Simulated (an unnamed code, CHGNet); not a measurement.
Lattice constant a (Å) of 28 elemental solids other than molecular ones, computed with the machine-learned potential CHGNet-r²SCAN (trained on r²SCAN data) and with PBE (plane waves, PAW; the unnamed code). The set holds measured phases with no doubt noted on the run or the magnetic state but for the caveats below. 19 more of the class have both values but aren't in it, for one of these reasons: built or high-temperature cells, doubts on the run or the magnetic state, unlike cells, values of zero, layered or molecular crystals, cells that aren't cubic. Solids without a value at one level (not run, failed, or a magnetic order lost), or held back for tests, aren't counted.

All rows, in order of the shift (worked out from unrounded values):

```tsv
solid	CHGNet-r²SCAN	PBE	shift (%)
bcc Cs	6.461	6.162	-4.64
bcc Na	4.260	4.197	-1.48
bcc Fe	2.868	2.831	-1.31
bcc Ba	5.086	5.021	-1.27
fcc Sr	6.090	6.030	-0.99
fcc Ca	5.582	5.526	-0.99
bcc K	5.307	5.284	-0.45
bcc Nb	3.320	3.310	-0.31
bcc Ta	3.321	3.319	-0.06
bcc Mo	3.154	3.161	+0.20
bcc Rb	5.653	5.670	+0.30
diamond	3.559	3.572	+0.35
bcc W	3.171	3.184	+0.40
fcc Ir	3.853	3.871	+0.45
diamond-structure Si	5.441	5.470	+0.53
fcc Au	4.136	4.158	+0.54
bcc V	2.979	2.997	+0.60
bcc Li	3.413	3.435	+0.62
fcc Rh	3.806	3.830	+0.63
fcc Pt	3.945	3.970	+0.64
fcc Pd	3.916	3.943	+0.69
fcc Ag	4.110	4.147	+0.91
grey tin (α-Sn)	6.590	6.655	+0.99
fcc Pb	4.988	5.040	+1.06
fcc Ni	3.480	3.519	+1.12
fcc Al	3.986	4.040	+1.36
diamond-structure Ge	5.682	5.761	+1.39
fcc Cu	3.578	3.629	+1.44
```

The shift from CHGNet-r²SCAN to PBE has a median of +0.49 %, and eight in ten lie between -1.28 % and +1.19 %; PBE is the larger in 19 of 28.

The unnamed code's runs of these crystals have no spin polarisation, but for bcc Fe, fcc Ni.

Density-functional runs with spin start from parallel moments for bcc Fe, parallel moments for fcc Ni.

Spin–orbit coupling is left out, also for the solids with elements from indium on (bcc Ta, fcc Pt, bcc Ba, grey tin (α-Sn), bcc W, fcc Ir, bcc Cs, fcc Pb, fcc Au); its size isn't shown.

Caveats: the gap of the solid is closed in this run (PBE: diamond-structure Ge). The unnamed code's density-functional and Hartree–Fock values are scalar-relativistic unless marked +SOC, with PAW data made under PBE.
